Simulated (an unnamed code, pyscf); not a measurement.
ammonia (NH₃) + H₂N–SiH: [singlet] → H₂N–SiH₂–NH₂, an insertion on the singlet surface: H–N broken, N–Si, H–Si formed. Structures and frequencies: ωB97X-D3(BJ)/def2-SVP in PySCF. Wave-function energies: unnamed code, frozen core, RHF or UHF references. In kJ/mol, from the separated reactants.

```
level                   barrier  reaction energy
----------------------  -------  ---------------
M06-2X/def2-TZVP          95.65          -221.03
ωB97M-D3(BJ)/def2-TZVP   103.90          -209.97
CCSD(T)/cc-pV(D+d)Z      128.16          -184.29
CCSDT(Q)/cc-pV(D+d)Z        ___              ___
CCSD(T)/cc-pV(T+d)Z      108.16          -208.16
CCSD(T)/cc-pV(Q+d)Z         ___          -216.66
```

Task: What belongs in the gaps?

Result: 
- CCSDT(Q)/cc-pV(D+d)Z, barrier: 126.83
- CCSDT(Q)/cc-pV(D+d)Z, reaction energy: -183.44
- CCSD(T)/cc-pV(Q+d)Z, barrier: 102.26

In cc-pV(D+d)Z, going from CCSD(T) to CCSDT(Q) shifts the barrier by -1.33 and the reaction energy by +0.85 kJ/mol. With HF in the quadruple-zeta basis and the correlation energy extrapolated as X⁻³ from X = 3, 4, CCSD(T) gives 98.84 and -221.13; adding the double-zeta shift gives ΔE‡ = 97.51 and ΔE = -220.28 kJ/mol, without core correlation, relativity or geometry relaxation at these levels. On the reactant side the descent ends in an adduct with a N–Si contact, 62.86 kJ/mol under the separated species and 157.06 kJ/mol under the saddle at ωB97X-D3(BJ)/def2-TZVP. What is counted as formed (N–Si) is already present as a longer contact in the reactant adduct; forming that adduct is a step of its own. At ωB97X-D3(BJ)/def2-TZVP the barrier from the zero used here is 94.20 kJ/mol. An exchange that only gives back the same species, NH₃ + H₂N–SiH: [singlet], and so no net reaction, has a lower saddle (barrier +14.43 kJ/mol at ωB97M-D3(BJ)/def2-TZVP, against +103.90 kJ/mol here). This is the saddle that the search found; another between the same sides may lie lower.
